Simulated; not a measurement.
From input file to script: C4H9N2 (charge +1), SMILES C=[N+](C)CC=N.

```yaml
crystal:
  periodic: [false, false, false]
  atoms:
    - { symbol: C, position_ang: [-0.7969, 1.3027, -0.8607] }
    - { symbol: "N", position_ang: [-0.6661, 0.1638, -0.2756] }
    - { symbol: C, position_ang: [-1.5061, -0.2096, 0.8898] }
    - { symbol: C, position_ang: [0.3941, -0.8001, -0.6975] }
    - { symbol: C, position_ang: [1.6818, -0.4986, 0.0287] }
    - { symbol: "N", position_ang: [1.8023, 0.5186, 0.8168] }
    - { symbol: H, position_ang: [-1.5627, 2.0161, -0.5215] }
    - { symbol: H, position_ang: [-0.1365, 1.5709, -1.6991] }
    - { symbol: H, position_ang: [-0.8489, -0.4502, 1.7292] }
    - { symbol: H, position_ang: [-2.1041, -1.0805, 0.6096] }
    - { symbol: H, position_ang: [-2.1624, 0.6226, 1.1594] }
    - { symbol: H, position_ang: [0.0632, -1.8161, -0.4639] }
    - { symbol: H, position_ang: [0.5517, -0.7145, -1.7772] }
    - { symbol: H, position_ang: [2.5326, -1.1795, -0.1486] }
    - { symbol: H, position_ang: [2.758, 0.5545, 1.2104] }
basis:
  gaussian: { orbitals: def2-SVP }
hamiltonian:
  xc: b3lyp
total_charge: 1.0
output:
  forces: true
```

On the command line:
```console
$ dft run input.yaml --threads 1 --pin off --max-ram 4096MiB --backend cpu --events-out ev --progress --plain --runs-dir out
Engine: dft, aarch64-unknown-linux-gnu
Functional definition: B3LYP
  parameter a0 = 0.2
  parameter ax = 0.72
  parameter ac = 0.81
  exchange = (1 - a0 - ax)*slater_x + ax*b88_x + a0*exact_x
  correlation = (1 - ac)*vwn_rpa_c + ac*lyp_c
1336 factors; integrals over basis functions are off by at most 1.3e-3 eV
mean field evaluation 1: about -7248.1771 eV, gradient 7.4e1 eV
mean field evaluation 2: about -7235.5684 eV, gradient 1.0e2 eV
mean field evaluation 4: about -7261.3537 eV, gradient 5.2e0 eV
mean field evaluation 8: about -7261.7274 eV, gradient 5.9e-1 eV
mean field evaluation 16: about -7261.7282 eV, gradient 2.3e-4 eV
mean field -7261.72822403 eV, -266.8635900571 hartree, gradient 3.2e-5 eV, S^2 0.000000; 0 other end points of the search recorded, 0 dependent functions left out
the calculation of the forces begins
reference -7261.72849548 eV, -266.8636000324 hartree; 23, 23 occupied and 106, 106 virtual orbitals, 1336 factors
Total energy: -7261.72849548 eV, -266.8636000324 hartree
Atom 0 at    -0.796900     1.302700    -0.860700 Å, force     0.218221    -0.302176     0.185107 eV/Å
Atom 1 at    -0.666100     0.163800    -0.275600 Å, force    -0.249698     0.267173    -0.280447 eV/Å
Atom 2 at    -1.506100    -0.209600     0.889800 Å, force     0.224751     0.094428    -0.381704 eV/Å
Atom 3 at     0.394100    -0.800100    -0.697500 Å, force    -0.105904     0.618963     0.460440 eV/Å
Atom 4 at     1.681800    -0.498600     0.028700 Å, force     0.947081     1.506291     1.466765 eV/Å
Atom 5 at     1.802300     0.518600     0.816800 Å, force    -0.217704    -1.335753    -1.056243 eV/Å
Atom 6 at    -1.562700     2.016100    -0.521500 Å, force     0.158125    -0.142821    -0.009198 eV/Å
Atom 7 at    -0.136500     1.570900    -1.699100 Å, force    -0.146194    -0.093040     0.116347 eV/Å
Atom 8 at    -0.848900    -0.450200     1.729200 Å, force     0.156830    -0.050391     0.126628 eV/Å
Atom 9 at    -2.104100    -1.080500     0.609600 Å, force    -0.110297    -0.222080     0.013563 eV/Å
Atom 10 at    -2.162400     0.622600     1.159400 Å, force    -0.022908     0.095486    -0.009749 eV/Å
Atom 11 at     0.063200    -1.816100    -0.463900 Å, force    -0.171557    -0.195034    -0.041461 eV/Å
Atom 12 at     0.551700    -0.714500    -1.777200 Å, force    -0.076567    -0.048130    -0.239373 eV/Å
Atom 13 at     2.532600    -1.179500    -0.148600 Å, force    -0.267478    -0.246086    -0.243681 eV/Å
Atom 14 at     2.758000     0.554500     1.210400 Å, force    -0.336701     0.053171    -0.106993 eV/Å
Dipole moment:    -0.373409    -0.037721    -0.362339 e Å
```

Script `energy_c4h9n2.py`:
```python
# -*- coding: utf-8 -*-
"""Electronic structure of the C4H9N2(+) molecule."""

import argparse

import dft as az
from ase import Atoms
import numpy as np

parser = argparse.ArgumentParser(description="Electronic structure of the C4H9N2(+) molecule.")
parser.add_argument("--basis-set", default="def2-SVP", help="Gaussian basis set")
parser.add_argument("--functional", default="b3lyp", help="exchange-correlation functional")
parser.add_argument("--charge", type=int, required=True, help="electrons removed")
args = parser.parse_args()

atoms = Atoms(["C", "N", "C", "C", "C", "N", "H", "H", "H", "H", "H", "H", "H", "H", "H"], positions=[
    (-0.7969, 1.3027, -0.8607),
    (-0.6661, 0.1638, -0.2756),
    (-1.5061, -0.2096, 0.8898),
    (0.3941, -0.8001, -0.6975),
    (1.6818, -0.4986, 0.0287),
    (1.8023, 0.5186, 0.8168),
    (-1.5627, 2.0161, -0.5215),
    (-0.1365, 1.5709, -1.6991),
    (-0.8489, -0.4502, 1.7292),
    (-2.1041, -1.0805, 0.6096),
    (-2.1624, 0.6226, 1.1594),
    (0.0632, -1.8161, -0.4639),
    (0.5517, -0.7145, -1.7772),
    (2.5326, -1.1795, -0.1486),
    (2.758, 0.5545, 1.2104),
])
c4h9n2 = az.Crystal.molecule_from_ase(atoms)

job = (
    c4h9n2.calculation()
    .basis(gaussian=args.basis_set)
    .functional(args.functional)
    .charge(args.charge)
    .forces()
)
trace = []
res = job.session().plan().execute(on_event=trace.append)
data = res.report
for event in trace:
    if event["event"] == "mean_field_evaluation" and event["data"]["evaluation"] <= 25:
        print("pass {evaluation:3d}  E = {energy_ev:.6f} eV  gradient {gradient_ev:.1e}".format(**event["data"]))

print("reference energy %16.6f eV" % data["reference_energy_ev"])
print("total energy     %16.6f eV" % data["free_energy_ev"])
print("occupied orbitals outside the frozen core (up, down):", data["n_occupied"], " frozen:", data["n_frozen"], " virtual:", data["n_virtual"])

field = data["mean_field"]
print("<S^2> =", round(abs(field["state"]["spin_squared"]), 4), " all-electron relativity setting:", field["relativity"])
print("passes:", field["passes"])
if "symmetry" in field:
    print("occupied orbitals by irrep:", field["symmetry"]["occupied"])

symbols = [site.symbol for site in c4h9n2.cartesian_sites]
print("forces (eV/A)")
for symbol, f in zip(symbols, data["forces_ev_ang"]):
    print(f"  {symbol:2s} {f[0]:9.4f} {f[1]:9.4f} {f[2]:9.4f}")

charges = data["charge_distribution"]
dipole = np.array(charges["dipole_moment_e_ang"]) * 4.803205
print("dipole (D): {:.3f} {:.3f} {:.3f}, length {:.3f}".format(*dipole, np.linalg.norm(dipole)))
print("atom  Mulliken   Lowdin")
for symbol, m, l in zip(symbols, charges["mulliken_charges_e"], charges["lowdin_charges_e"]):
    print(f"{symbol:4s} {m:9.3f} {l:8.3f}")
```

```console
$ python energy_c4h9n2.py --charge 1
pass   1  E = -7248.177065 eV  gradient 7.4e+01
pass   2  E = -7235.568381 eV  gradient 1.0e+02
pass   3  E = -7260.065394 eV  gradient 2.5e+01
pass   4  E = -7261.353737 eV  gradient 5.2e+00
pass   5  E = -7261.406909 eV  gradient 1.1e+00
pass   6  E = -7261.406874 eV  gradient 1.1e+00
pass   7  E = -7261.723703 eV  gradient 1.3e+00
pass   8  E = -7261.727395 eV  gradient 5.9e-01
pass   9  E = -7261.727698 eV  gradient 4.9e-01
pass  10  E = -7261.728189 eV  gradient 1.1e-01
pass  11  E = -7261.728215 eV  gradient 1.1e-02
pass  12  E = -7261.728224 eV  gradient 1.2e-02
pass  13  E = -7261.728224 eV  gradient 2.8e-03
pass  14  E = -7261.728224 eV  gradient 1.1e-03
pass  15  E = -7261.728224 eV  gradient 2.3e-04
pass  16  E = -7261.728224 eV  gradient 2.3e-04
pass  17  E = -7261.728224 eV  gradient 3.2e-05
pass  18  E = -7261.728224 eV  gradient 3.2e-05
reference energy     -7261.728495 eV
total energy         -7261.728495 eV
occupied orbitals outside the frozen core (up, down): [23, 23]  frozen: 0  virtual: [106, 106]
<S^2> = 0.0  all-electron relativity setting: none
passes: {'evaluations': 16, 'products': 12}
occupied orbitals by irrep: [{'A': 23}, {'A': 23}]
forces (eV/A)
  C     0.2182   -0.3022    0.1851
  N    -0.2497    0.2672   -0.2804
  C     0.2248    0.0944   -0.3817
  C    -0.1059    0.6190    0.4604
  C     0.9471    1.5063    1.4668
  N    -0.2177   -1.3358   -1.0562
  H     0.1581   -0.1428   -0.0092
  H    -0.1462   -0.0930    0.1163
  H     0.1568   -0.0504    0.1266
  H    -0.1103   -0.2221    0.0136
  H    -0.0229    0.0955   -0.0097
  H    -0.1716   -0.1950   -0.0415
  H    -0.0766   -0.0481   -0.2394
  H    -0.2675   -0.2461   -0.2437
  H    -0.3367    0.0532   -0.1070
dipole (D): -1.794 -0.181 -1.740, length 2.506
atom  Mulliken   Lowdin
C        0.155    0.234
N       -0.180    0.245
C        0.099    0.156
C        0.179    0.068
C       -0.105   -0.066
N       -0.125    0.099
H        0.137    0.039
H        0.134    0.039
H        0.101    0.026
H        0.097    0.025
H        0.086    0.023
H        0.092    0.033
H        0.096    0.034
H        0.080    0.023
H        0.153    0.021
```

Reading the output:
- Total energies depend on the basis set; only differences at equal settings carry meaning.
- The geometry is a force-field or estimated start, not a minimum of this method, and the basis set is short of its limit.
- The Löwdin charges here are taken after orthogonalising the functions within each atom; they differ from plain Löwdin charges, and their signs can be unphysical.
- An ion's dipole depends on the origin; the program takes it about the centre of nuclear charge.
- b3lyp holds the VWN-RPA fit, as in Gaussian; the form of ORCA and Turbomole is b3lyp5.
- Early passes use coarser integrals and grids, so their energies can't be compared with the last.
- Wall time of the script: 7.3 s on 1 thread of Arm Neoverse V2, with other jobs on the host, peak memory 0.35 GiB.

(Lines on the test bed's own set-up are left out of the output.)
